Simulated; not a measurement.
Input:

Input:
```yaml
crystal:
  periodic: [false, false, false]
  atoms:
    - {symbol: C, position_ang: [-0.00530785, -0.03292262, -1.25255471]}
    - {symbol: Si, position_ang: [0.00176161, -0.01626018, 0.52594046]}
    - {symbol: H, position_ang: [-0.90647034, 0.32687280, -1.75455355]}
    - {symbol: H, position_ang: [0.90272032, 0.29878124, -1.76148183]}
    - {symbol: H, position_ang: [0.02469593, 1.23745090, 1.43148183]}
    - {symbol: H, position_ang: [-1.20807042, -0.70031235, 1.12295762]}
    - {symbol: H, position_ang: [1.19430902, -0.73761443, 1.11375772]}
basis:
  gaussian:
    orbitals: def2-TZVPD
hamiltonian:
  xc: {name: wB97X-V}
total_charge: -1
output: {forces: true}
```

Predict the final energy.

-330.53074 Eh (wB97X-V/def2-TZVPD). The basis has 125 functions.

It need not be the lowest isomer of its formula. Whether it binds its extra electron was not tested at this geometry.
